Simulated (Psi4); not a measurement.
# UPBE/aug-pcseg-0 (sweep point 1) run of CH5B− (SMILES [BH2-]C)

What is the energy change on altering one bond length of CH5B− at UPBE/aug-pcseg-0 (sweep point 1)? 

The results are computed with Psi4 1.11.

## (1) The molecule

CH5B− has 7 atoms, charge -1, and is taken as a doublet. SMILES: `[BH2-]C`. The shape comes from GFN2-xTB, which is rough for such elements, and wasn't checked as a minimum.

Bond lengths: B1–C2 1.642 Å, B1–H3 1.245 Å, B1–H4 1.245 Å, C2–H5 1.102 Å, C2–H6 1.114 Å, C2–H7 1.102 Å. Angles: B1–C2–H5 112.7°, B1–C2–H6 114.9°, B1–C2–H7 112.6°, C2–B1–H3 113.3°, C2–B1–H4 113.3°, H5–C2–H6 104.9°, H5–C2–H7 105.8°, H6–C2–H7 104.9°, H3–B1–H4 112.0°.

## (2) The energy at UPBE/aug-pcseg-0 (sweep point 1)

Input file calc.py:

```python
import psi4

psi4.set_memory('1600 MB')
psi4.set_num_threads(1)
psi4.core.set_output_file('output.dat', False)

geom = psi4.geometry("""
-1 2
B     -0.367620    -0.876680     0.296410
C      0.129860     0.657930    -0.010930
H      0.566410    -1.652080     0.572900
H     -1.111250    -1.340120    -0.587590
H      0.713810     1.090030     0.817870
H      0.779370     0.770230    -0.909000
H     -0.710590     1.350700    -0.179660
symmetry c1
""")

psi4.set_options({
    'basis': 'aug-pcseg-0',
    'reference': 'uks',
    'puream': True,
    'scf_type': 'pk',
    'dft_radial_points': 99,
    'dft_spherical_points': 590,
    'maxiter': 150,
})

e = psi4.energy("pbe", molecule=geom)
print('E =', round(e, 9))
```

Run with:

```console
$ python calc.py
```

output.dat, cut to the lines that bear on the results:

```text
[...]
  Running in c1 symmetry.
[...]
  Nuclear repulsion =   30.809888872353739
[...]
  Multiplicity = 2
[...]
  Nalpha       = 9
  Nbeta        = 8
[...]
    Number of basis functions: 41
[...]
   @UKS iter   1:   -65.03132856603528   -6.56872e-02   2.45931e-02 ADIIS/DIIS
[...]
   @UKS iter   9:   -65.65411871603739   -5.36876e-09   2.95479e-07 DIIS
[...]
   @S^2 Observed:                7.520059269E-01
[...]
    Orbital Energies [Eh]
    ---------------------
    Alpha Occupied:
       1A     -9.682926     2A     -6.273069     3A     -0.428525
       4A     -0.208677     5A     -0.164500     6A     -0.160055
       7A     -0.067502     8A     -0.049613     9A      0.085689
    Alpha Virtual:
      10A      0.106959    11A      0.136441    12A      0.138751
      13A      0.152639    14A      0.168344    15A      0.178532
      16A      0.185627    17A      0.188361    18A      0.189208
      19A      0.245071    20A      0.271540    21A      0.273357
      22A      0.282403    23A      0.335067    24A      0.341551
      25A      0.383858    26A      0.390221    27A      0.428179
[...]
  @UKS Final Energy:   -65.65411871603739
   => Energetics <=
    Nuclear Repulsion Energy =             30.8098888723537385
    One-Electron Energy =                -150.9076026295530824
    Two-Electron Energy =                  65.7208387997919061
    DFT Exchange-Correlation Energy =     -11.2772437586299450
    Empirical Dispersion Energy =           0.0000000000000000
    VV10 Nonlocal Energy =                  0.0000000000000000
    Total Energy =                        -65.6541187160373880
[...]
 Multipole Moments:
 ------------------------------------------------------------------------------------
     Multipole            Electronic (a.u.)      Nuclear  (a.u.)        Total (a.u.)
 ------------------------------------------------------------------------------------
 L = 1.  Multiply by 2.5417464519 to convert [e a0] to [Debye]
 Dipole X            :         -0.0790785            0.8728851            0.7938066
 Dipole Y            :          0.1081632            1.2455982            1.3537614
 Dipole Z            :          0.1452983           -0.9289359           -0.7836376
 Magnitude           :                                                    1.7541056
[...]
```

The script printed:

```text
E = -65.654118716
```

It took 11 s on 1 thread of Intel Xeon Platinum 8375C at 2.90GHz (Ice Lake), shared host; peak memory 0.7 GiB.

## (3) The distorted shape, same level

Input file calc.py:

```python
import psi4

psi4.set_memory(1600000000)
psi4.set_num_threads(1)
psi4.core.set_output_file('output.dat', False)

mol = psi4.geometry("""
-1 2
B     -0.199524    -1.015239     0.330157
C      0.297956     0.519371     0.022817
H      0.734506    -1.790639     0.606647
H     -0.943154    -1.478679    -0.553843
H      0.881906     0.951471     0.851617
H      0.947466     0.631671    -0.875253
H     -0.710590     1.350700    -0.179660
symmetry c1
""")

options = {'basis': 'aug-pcseg-0', 'reference': 'uks', 'puream': True, 'scf_type': 'pk', 'dft_radial_points': 99, 'dft_spherical_points': 590, 'maxiter': 150}
psi4.set_options(options)

e_tot = psi4.energy("pbe", molecule=mol)
print(f'pbe energy: {e_tot:.10f} Eh')
```

Run with:

```console
$ python calc.py
```

output.dat, cut to the lines that bear on the results:

```text
[...]
  Running in c1 symmetry.
[...]
  Nuclear repulsion =   30.178495886129344
[...]
  Multiplicity = 2
[...]
  Nalpha       = 9
  Nbeta        = 8
[...]
    Number of basis functions: 41
[...]
   @UKS iter   1:   -65.00438014299576   -7.42996e-02   2.44373e-02 ADIIS/DIIS
[...]
   @UKS iter  10:   -65.63915464779711   -2.52817e-09   2.07843e-07 DIIS
[...]
   @S^2 Observed:                7.520243688E-01
[...]
    Orbital Energies [Eh]
    ---------------------
    Alpha Occupied:
       1A     -9.705459     2A     -6.272299     3A     -0.417997
       4A     -0.207833     5A     -0.164382     6A     -0.143939
       7A     -0.069010     8A     -0.048281     9A      0.086651
    Alpha Virtual:
      10A      0.107266    11A      0.136482    12A      0.138940
      13A      0.152970    14A      0.168750    15A      0.178915
      16A      0.186472    17A      0.189089    18A      0.189303
      19A      0.239671    20A      0.264676    21A      0.272139
      22A      0.280382    23A      0.296312    24A      0.339530
      25A      0.381541    26A      0.390050    27A      0.426558
[...]
  @UKS Final Energy:   -65.63915464779711
   => Energetics <=
    Nuclear Repulsion Energy =             30.1784958861293440
    One-Electron Energy =                -149.6696631795514350
    Two-Electron Energy =                  65.0686301524071808
    DFT Exchange-Correlation Energy =     -11.2166175067822049
    Empirical Dispersion Energy =           0.0000000000000000
    VV10 Nonlocal Energy =                  0.0000000000000000
    Total Energy =                        -65.6391546477971133
[...]
 Multipole Moments:
 ------------------------------------------------------------------------------------
     Multipole            Electronic (a.u.)      Nuclear  (a.u.)        Total (a.u.)
 ------------------------------------------------------------------------------------
 L = 1.  Multiply by 2.5417464519 to convert [e a0] to [Debye]
 Dipole X            :          0.1299440            0.7378516            0.8677956
 Dipole Y            :          0.0097932            1.3569043            1.3666975
 Dipole Z            :          0.2039684           -0.9560452           -0.7520768
 Magnitude           :                                                    1.7850913
[...]
```

On the terminal:

```text
pbe energy: -65.6391546478 Eh
```

Run time: 12 s. Hardware: 1 thread of Intel Xeon Platinum 8375C at 2.90GHz (Ice Lake), shared host; peak memory 0.7 GiB.

## (4) What came out

At UPBE/aug-pcseg-0 (sweep point 1):

| quantity | value |
| --- | --- |
| first shape: total energy | -65.65412 Eh |
| first shape: HOMO energy (highest over α and β) | 2.33 eV |
| first shape: LUMO energy (lowest over α and β) | 2.91 eV |
| first shape: ⟨S²⟩ | 0.752 |
| distorted shape: total energy | -65.63915 Eh |
| distorted shape: HOMO energy (highest over α and β) | 2.36 eV |
| distorted shape: LUMO energy (lowest over α and β) | 2.92 eV |
| distorted shape: ⟨S²⟩ | 0.752 |
| energy change with the C2–H7 bond stretched from 1.102 to 1.323 Å | 0.407 eV |

In words: With the C2–H7 bond stretched from 1.102 to 1.323 Å the energy rises by 0.41 eV (9.4 kcal/mol). The first shape isn't relaxed at this level, so the change isn't measured from a minimum. The HOMO of this anion lies above zero, so its frontier levels hang on the basis. The HOMO (first shape) lies at positive energy, 2.33 eV, as semi-local functionals often give for anions: either the electron is unbound or self-interaction and a compact basis push the level up; values depend on the basis. The HOMO (distorted shape) lies at positive energy, 2.36 eV, as semi-local functionals often give for anions: either the electron is unbound or self-interaction and a compact basis push the level up; values depend on the basis.
